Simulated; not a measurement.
A nudged elastic band was laid between two geometries of C2H5FO (9 atoms, charge 0, multiplicity 1).

The calculation used RKS B3LYP-D4/def2-SVP.

```yaml
movable_images: 7
climbing_image: yes
spring: 5.0 eV/Å²
optimiser: quadratic models (default)
start_path: through a guess of the saddle point
force_threshold: 0.03 eV/Å
iteration_limit: 60
end_points: relaxed
```

First end point:

```xyz
9
Properties=species:S:1:pos:R:3
C 0.291 1.153 0.005
O 0.098 0.007 0.794
C -0.300 -1.101 0.069
F -0.456 -2.131 0.937
H 1.079 1.004 -0.761
H 0.603 1.967 0.673
H -0.638 1.461 -0.516
H -1.270 -0.918 -0.446
H 0.466 -1.384 -0.687
```

Last end point:

```xyz
9
Properties=species:S:1:pos:R:3
C 0.116 1.185 -0.044
O -0.500 0.115 0.625
C -0.176 -1.124 0.103
F -0.836 -2.062 0.826
H -0.177 1.233 -1.112
H 1.223 1.123 0.004
H -0.204 2.113 0.449
H -0.489 -1.208 -0.961
H 0.917 -1.319 0.178
```

Problem. What changes between the two ends?

Solution. No bond is made or broken. The dihedral H5–C1–O2–C3 goes from -61 to 61°. The two ends are copies of one structure, up to a mirror image or an exchange of like atoms.

Problem. What energy profile does the band end with?

Solution. The run converged. The highest image is number 4 of 0 to 8, 10.5 kJ/mol above the ends, which have the same energy within 2 meV. A vibrational analysis at the climbing image gives one clearly imaginary mode, 237i cm⁻¹: a first-order saddle point.

```tsv
image	path coordinate (Å)	energy (kJ/mol)	dihedral H5–C1–O2–C3 (°)
0	0.00	0.0	-61
1	0.39	0.7	-54
2	0.77	3.7	-39
3	1.16	8.2	-20
4	1.55	10.5	0
5	1.94	8.2	21
6	2.33	3.6	39
7	2.72	0.6	54
8	3.11	0.0	61
```

Problem. What is the geometry of the highest image?

Solution. 
```xyz
9
Properties=species:S:1:pos:R:3
C 0.181 1.191 -0.002
O -0.230 0.073 0.755
C -0.218 -1.132 0.073
F -0.639 -2.092 0.934
H 0.454 0.925 -1.039
H 1.061 1.663 0.468
H -0.631 1.937 -0.047
H -0.908 -1.114 -0.799
H 0.805 -1.395 -0.275
```

Problem. What are the harmonic wavenumbers there?

Solution. 237i, 47, 313, 522, 1024, 1136, 1160, 1162, 1174, 1255, 1271, 1454, 1458, 1485, 1498, 1534, 2933, 2978, 3000, 3079, 3085 cm⁻¹.

Time of the run: 2.4 min on 1 thread of Intel(R) Xeon(R) Processor @ 2.70GHz, with other jobs on the host, peak memory 0.16 GiB.
